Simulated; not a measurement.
The input, for the program:

```yaml
crystal:
  periodic: [false, false, false]
  atoms:
    - {symbol: N, position_ang: [0.000000, 0.000000, 1.085170]}
    - {symbol: P, position_ang: [0.000000, 0.000000, -0.596692]}
    - {symbol: H, position_ang: [0.000000, 0.847233, 1.628141]}
    - {symbol: H, position_ang: [0.000000, -0.847233, 1.628141]}
basis:
  gaussian: {orbitals: cc-pVDZ}
total_charge: 1
magnetization: {spin_polarized: true, initial_magnetization: 3}
hamiltonian: {xc: {name: PBE}}
output: {orbitals: {seedname: orbitals}}
```

```sh
$ dft run in.yaml --threads 1 --pin off --events-out ev --progress --plain --max-ram 2393MiB
```

(1) Roughly how long does this take on 1 thread of Intel Xeon 6975P-C, shared host, and how much host memory?

```
414 factors; integrals over basis functions are off by at most 1.4e-3 eV
mean field evaluation 1: about -10772.7555 eV, gradient 6.6e1 eV
mean field evaluation 2: about -10668.8191 eV, gradient 1.2e2 eV
mean field evaluation 4: about -10789.5014 eV, gradient 2.1e1 eV
mean field evaluation 8: about -10792.4864 eV, gradient 2.8e-1 eV
mean field evaluation 16: about -10792.4870 eV, gradient 2.4e-5 eV
mean field evaluation 32: about -10791.5508 eV, gradient 2.0e-1 eV
mean field -10792.48698285 eV, -396.6165812094 hartree, gradient 7.6e-6 eV, S^2 3.759528; 4 other end points of the search recorded, 0 dependent functions left out
reference -10792.48700910 eV, -396.6165821741 hartree; 13, 10 occupied and 29, 32 virtual orbitals, 414 factors
Total energy: -10792.48700910 eV, -396.6165821741 hartree
```

Answers

(1) 1.1 s wall and 0.1 GiB.
